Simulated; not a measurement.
in.yaml

```yaml
crystal:
  periodic: [false, false, false]
  atoms:
    - {symbol: N, position_ang: [0.000000, 0.000000, -1.854900]}
    - {symbol: Si, position_ang: [0.000000, 0.000000, -0.194400]}
    - {symbol: Si, position_ang: [0.000000, 0.000000, 2.049300]}
basis:
  gaussian: {orbitals: cc-pVDZ}
magnetization: {spin_polarized: false, initial_magnetization: 3}
hamiltonian: {xc: pbe0}
correlation: {method: fic_mrcisd_q, electrons: valence, active_space: {window: {electrons: 5, orbitals: 5}}}
accuracy: high
```

```sh
$ dft run in.yaml --threads 1 --pin off --events-out ev --progress --plain --max-ram 2393MiB
```

What does the program do with this input?

Refused. The input was made wrong on purpose (active space on a functional), so the run isn't a sound calculation of what was asked.
```
Error: invalid value for `correlation.active_space`: it starts from restricted Hartree–Fock orbitals; set hamiltonian.xc: hf without magnetization.spin_polarized
```

The run behind this (3 atoms in its input) lasted 0.03 s of wall time on one thread of Arm Neoverse N1. The host was shared with other jobs. The program was a development build.
